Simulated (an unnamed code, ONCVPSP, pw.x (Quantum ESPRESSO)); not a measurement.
**What a changed setting does to a pw.x run (diamond Si)**

Potential: optimised norm-conserving Vanderbilt (ONCV), ONCVPSP 4.0.1.1 (patched build), PBEsol; core [Ne], reference 3s2 3p2; waves: 3s: rc 1.55 bohr, ncon 4, nbas 8, qcut 5 1/bohr, 1 projector; 3p: rc 2.15 bohr, ncon 5, nbas 10, qcut 3.5 1/bohr, 3 projectors, debl 3.3 Ha; d scattering state at 0.14 Ha: rc 1.90 bohr, ncon 5, nbas 9, qcut 5.3 1/bohr, 2 projectors, debl 4 Ha; local part: polynomial inside 1.10 bohr (lpopt 5, dvloc0 6 Ha); core correction: none.

The reference run (k-mesh 9³, cutoffs 35/140 Ry, Fermi–Dirac 0.01 Ry, mixing_beta 0.4, conv_thr 1e-9, no spin) gives -0.05 GPa at 20.005 Å³/atom, where all-electron LAPW gives 0.14 GPa. 

```
&control
  calculation='scf', prefix='x', pseudo_dir='./', outdir='./tmp', tstress=.true., disk_io='none'
/
&system
  ibrav=0, nat=2, ntyp=1, ecutwfc=35, ecutrho=140, nbnd=11,
  occupations='smearing', smearing='box', degauss=0.01
/
&electrons
  conv_thr=1e-09, mixing_beta=0.4, electron_maxstep=70
/
ATOMIC_SPECIES
Si 1.0 Si.UPF
CELL_PARAMETERS angstrom
  0.00000000 2.71464380 2.71464380
  2.71464380 0.00000000 2.71464380
  2.71464380 2.71464380 0.00000000
ATOMIC_POSITIONS crystal
Si 0.0000 0.0000 0.0000
Si 0.2500 0.2500 0.2500
K_POINTS automatic
9 9 9 0 0 0
```

```bash
pw.x < Si.scf.in > Si.scf.out
```

Q: How does the run end?

A: It stops with "set_occupations: smearing box unknown".

```
Error in routine  set_occupations (1):
      smearing box unknown
```

Run time: one of the runs behind this, made with ONCVPSP, took 3.6 s of wall time on one thread of Arm Neoverse V2. The command was `oncvpsp.x < Si.dat > Si.out`. The host was shared with other jobs, which can slow a run. The version of Quantum ESPRESSO was 7.5.
